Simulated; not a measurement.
Born–Oppenheimer molecular dynamics of CH₅B (7 atoms, charge 0, multiplicity 1). It starts from a relaxed structure.

Method: RKS LDA/6-31G*.

| Item | Value |
| --- | --- |
| ensemble | NVE (velocity Verlet) |
| time step | 1 fs |
| steps asked | 250 |
| starting velocities drawn for | 300 K |
| masses | H 10 u |
| seed | 373340 |

Frames 1 fs apart, positions in Å, forces in eV/Å.

Velocities at 60 fs (Å/ps):

```
B -2.06 -6.00 0.07
C 5.72 1.36 -3.15
H -4.43 -0.29 3.16
H 0.47 -0.41 -0.09
H -2.75 1.50 2.45
H 1.07 1.32 -1.21
H 0.99 2.73 -0.59
```

```xyz
7
Properties=species:S:1:pos:R:3:forces:R:3 time_fs=60 energy_less_start_eV=0.114 T=125
B -0.025 -0.080 0.032 0.56 1.02 0.05
C -0.006 -0.058 1.587 0.02 -0.93 -1.09
H -0.937 -0.443 1.990 -0.64 0.15 0.54
H 0.825 -0.555 2.079 0.54 -0.44 0.10
H 0.134 0.989 1.845 -0.29 0.88 0.16
H 1.010 -0.123 -0.609 -0.08 -0.32 0.07
H -1.000 0.270 -0.606 -0.12 -0.36 0.17
7
Properties=species:S:1:pos:R:3:forces:R:3 time_fs=61 energy_less_start_eV=0.114 T=125
B -0.027 -0.086 0.032 0.65 1.12 -0.06
C 0.000 -0.057 1.584 -0.42 -1.02 -0.83
H -0.941 -0.444 1.993 -0.30 0.26 0.38
H 0.825 -0.555 2.079 0.59 -0.45 0.12
H 0.131 0.991 1.847 -0.27 0.82 0.13
H 1.011 -0.121 -0.611 -0.13 -0.35 0.08
H -0.999 0.273 -0.607 -0.13 -0.38 0.18
7
Properties=species:S:1:pos:R:3:forces:R:3 time_fs=62 energy_less_start_eV=0.116 T=122
B -0.028 -0.090 0.032 0.71 1.19 -0.18
C 0.005 -0.057 1.579 -0.80 -1.05 -0.54
H -0.946 -0.444 1.997 0.03 0.37 0.23
H 0.827 -0.556 2.079 0.61 -0.44 0.12
H 0.128 0.994 1.850 -0.25 0.72 0.07
H 1.012 -0.121 -0.612 -0.17 -0.38 0.10
H -0.998 0.275 -0.607 -0.13 -0.40 0.20
7
Properties=species:S:1:pos:R:3:forces:R:3 time_fs=63 energy_less_start_eV=0.119 T=117
B -0.029 -0.094 0.032 0.75 1.25 -0.29
C 0.010 -0.058 1.575 -1.10 -1.01 -0.22
H -0.951 -0.443 2.001 0.31 0.44 0.09
H 0.829 -0.558 2.079 0.61 -0.42 0.11
H 0.124 0.997 1.853 -0.24 0.56 0.01
H 1.012 -0.120 -0.613 -0.20 -0.40 0.10
H -0.997 0.277 -0.607 -0.13 -0.42 0.20
7
Properties=species:S:1:pos:R:3:forces:R:3 time_fs=64 energy_less_start_eV=0.122 T=112
B -0.028 -0.096 0.032 0.77 1.29 -0.40
C 0.014 -0.059 1.570 -1.31 -0.91 0.11
H -0.956 -0.442 2.005 0.54 0.50 -0.04
H 0.831 -0.560 2.080 0.57 -0.39 0.08
H 0.121 1.001 1.855 -0.23 0.36 -0.07
H 1.013 -0.120 -0.614 -0.21 -0.41 0.10
H -0.997 0.278 -0.607 -0.12 -0.43 0.21
7
Properties=species:S:1:pos:R:3:forces:R:3 time_fs=65 energy_less_start_eV=0.125 T=108
B -0.028 -0.097 0.031 0.75 1.30 -0.48
C 0.017 -0.062 1.565 -1.44 -0.78 0.43
H -0.960 -0.441 2.009 0.72 0.53 -0.15
H 0.834 -0.562 2.080 0.50 -0.34 0.04
H 0.117 1.006 1.858 -0.22 0.14 -0.15
H 1.013 -0.120 -0.614 -0.20 -0.42 0.09
H -0.996 0.279 -0.607 -0.11 -0.43 0.21
7
Properties=species:S:1:pos:R:3:forces:R:3 time_fs=66 energy_less_start_eV=0.126 T=107
B -0.026 -0.097 0.030 0.71 1.30 -0.53
C 0.018 -0.065 1.561 -1.47 -0.62 0.73
H -0.964 -0.439 2.013 0.86 0.54 -0.24
H 0.838 -0.565 2.081 0.41 -0.28 -0.02
H 0.113 1.010 1.860 -0.21 -0.09 -0.24
H 1.013 -0.121 -0.615 -0.18 -0.42 0.08
H -0.996 0.280 -0.606 -0.11 -0.43 0.21
7
Properties=species:S:1:pos:R:3:forces:R:3 time_fs=67 energy_less_start_eV=0.125 T=109
B -0.024 -0.096 0.028 0.64 1.28 -0.54
C 0.019 -0.068 1.557 -1.43 -0.45 0.99
H -0.966 -0.437 2.016 0.94 0.53 -0.31
H 0.842 -0.568 2.081 0.29 -0.20 -0.09
H 0.108 1.014 1.863 -0.20 -0.32 -0.32
H 1.013 -0.122 -0.616 -0.15 -0.41 0.06
H -0.996 0.280 -0.606 -0.10 -0.42 0.21
7
Properties=species:S:1:pos:R:3:forces:R:3 time_fs=68 energy_less_start_eV=0.121 T=115
B -0.021 -0.094 0.026 0.55 1.23 -0.51
C 0.018 -0.071 1.554 -1.32 -0.28 1.19
H -0.968 -0.434 2.020 0.97 0.50 -0.35
H 0.846 -0.571 2.081 0.17 -0.12 -0.15
H 0.104 1.018 1.865 -0.18 -0.53 -0.39
H 1.013 -0.124 -0.616 -0.09 -0.40 0.03
H -0.996 0.280 -0.605 -0.09 -0.41 0.19
7
Properties=species:S:1:pos:R:3:forces:R:3 time_fs=69 energy_less_start_eV=0.114 T=125
B -0.018 -0.091 0.023 0.44 1.17 -0.43
C 0.016 -0.075 1.552 -1.15 -0.11 1.32
H -0.969 -0.431 2.023 0.96 0.45 -0.38
H 0.850 -0.574 2.081 0.03 -0.05 -0.22
H 0.100 1.022 1.866 -0.16 -0.71 -0.45
H 1.013 -0.126 -0.617 -0.03 -0.38 -0.01
H -0.996 0.279 -0.604 -0.08 -0.38 0.17
7
Properties=species:S:1:pos:R:3:forces:R:3 time_fs=70 energy_less_start_eV=0.105 T=138
B -0.015 -0.086 0.020 0.32 1.10 -0.30
C 0.013 -0.080 1.551 -0.93 0.05 1.37
H -0.969 -0.427 2.026 0.90 0.39 -0.38
H 0.855 -0.577 2.081 -0.11 0.03 -0.29
H 0.095 1.025 1.867 -0.14 -0.86 -0.50
H 1.013 -0.128 -0.618 0.05 -0.35 -0.05
H -0.996 0.278 -0.602 -0.08 -0.36 0.15
7
Properties=species:S:1:pos:R:3:forces:R:3 time_fs=71 energy_less_start_eV=0.095 T=154
B -0.011 -0.081 0.017 0.19 1.00 -0.13
C 0.010 -0.084 1.551 -0.66 0.21 1.33
H -0.968 -0.423 2.028 0.80 0.31 -0.36
H 0.859 -0.580 2.081 -0.25 0.10 -0.34
H 0.090 1.027 1.868 -0.12 -0.98 -0.53
H 1.012 -0.131 -0.618 0.13 -0.32 -0.09
H -0.996 0.277 -0.601 -0.08 -0.32 0.12
```

Of the whole run (250 fs, mean temperature of the second half 148 K): The conserved energy stayed within 0.18 meV per atom of its start (net change 0.14 meV per atom), so the integration is sound. Over the second half the temperature averaged 0.49 of the 300 K drawn at the start: a run that starts near a minimum puts about half its kinetic energy into the potential. A run of 0.25 ps of so small a system gives no equilibrium averages.

Time of the run: 120 s on 1 thread of Arm Neoverse V1, on a shared host, peak memory 0.082 GiB.
